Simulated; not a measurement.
Relaxation path of O2 (multiplicity 5; pre-relaxed with frozen-core CCSD(T)/6-31G). Level of theory: frozen-core full CI/6-31G, unrestricted.

```xyz
2

O      1.4645    -0.0479    -0.0394
O     -1.4645     0.0479     0.0394
```
Charge 0, spin multiplicity 5.

Energy above the end point at the optimiser's evaluations (trial steps that it rejected included):

```json
[
 {"evaluation": "1", "kcal/mol": "0.84"},
 {"evaluation": "2", "kcal/mol": "0.80"},
 {"evaluation": "4", "kcal/mol": "0.73"},
 {"evaluation": "5", "kcal/mol": "0.69"},
 {"evaluation": "6", "kcal/mol": "0.65"},
 {"evaluation": "7", "kcal/mol": "0.62"},
 {"evaluation": "9", "kcal/mol": "0.56"},
 {"evaluation": "10", "kcal/mol": "0.53"},
 {"evaluation": "11", "kcal/mol": "0.50"},
 {"evaluation": "12", "kcal/mol": "0.47"},
 {"evaluation": "14", "kcal/mol": "0.41"},
 {"evaluation": "15", "kcal/mol": "0.38"},
 {"evaluation": "16", "kcal/mol": "0.35"},
 {"evaluation": "18", "kcal/mol": "0.29"},
 {"evaluation": "19", "kcal/mol": "0.26"},
 {"evaluation": "20", "kcal/mol": "0.23"},
 {"evaluation": "21", "kcal/mol": "0.20"},
 {"evaluation": "23", "kcal/mol": "0.15"},
 {"evaluation": "24", "kcal/mol": "0.12"},
 {"evaluation": "25", "kcal/mol": "0.10"},
 {"evaluation": "27", "kcal/mol": "0.05"},
 {"evaluation": "28", "kcal/mol": "0.04"},
 {"evaluation": "29", "kcal/mol": "0.02"},
 {"evaluation": "30", "kcal/mol": "0.02"},
 {"evaluation": "32", "kcal/mol": "0.01"},
 {"evaluation": "33", "kcal/mol": "0.00"},
 {"evaluation": "34", "kcal/mol": "0.00"},
 {"evaluation": "35", "kcal/mol": "0.00"},
 {"evaluation": "37", "kcal/mol": "0.00"},
 {"evaluation": "38", "kcal/mol": "0.00"}
]
```

Distances along the way (Å):

```csv
evaluation,O1–O2
1,2.93
8,2.77
15,2.63
23,2.48
30,2.35
38,2.31
```

Outcome: it ends as a complex of O + O (closest contact O1···O2 2.3 Å); minimum (D∞h). Full CI is exact only within this basis and frozen core, and gives the lowest state of the symmetry of its starting determinant. Which piece holds the spin is not read from the run. At this level the state lies 71.2 kcal/mol above the end found at multiplicity 3.
